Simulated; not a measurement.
in.yaml

```yaml
crystal:
  periodic: [false, false, false]
  atoms:
    - {symbol: Ge, position_ang: [0.000000, -0.175116, 0.997636]}
    - {symbol: Si, position_ang: [0.000000, 1.184137, -0.778505]}
    - {symbol: Si, position_ang: [0.000000, -0.731220, -1.801770]}
basis:
  gaussian: {orbitals: "6-31G*"}
magnetization: {spin_polarized: false}
hamiltonian: {xc: hf, pseudopotentials: {relativity: scalar}}
output: {orbitals: {seedname: orbitals}}
```

```sh
$ dft run in.yaml --threads 1 --pin off --events-out ev --progress --plain --max-ram 2393MiB
```

Question: Roughly how long does this take on 1 thread of Arm Neoverse V2, shared host, and how much host memory?

Answer: 0.96 s wall and 0.2 GiB.

```
641 factors; integrals over basis functions are off by at most 7.5e-4 eV
mean field evaluation 1: about -72689.0926 eV, gradient 9.9e0 eV
mean field evaluation 2: about -72689.2943 eV, gradient 9.8e0 eV
mean field evaluation 4: about -72689.7691 eV, gradient 2.3e0 eV
mean field evaluation 8: about -72689.8249 eV, gradient 2.9e-1 eV
mean field -72689.82871523 eV, -2671.3019343492 hartree, gradient 6.9e-5 eV, S^2 0.000000; 0 other end points of the search recorded, 0 dependent functions left out
reference -72689.82871523 eV, -2671.3019343492 hartree; 30, 30 occupied and 43, 43 virtual orbitals, 641 factors
Total energy: -72689.82871523 eV, -2671.3019343492 hartree
Relativity: scalar
```
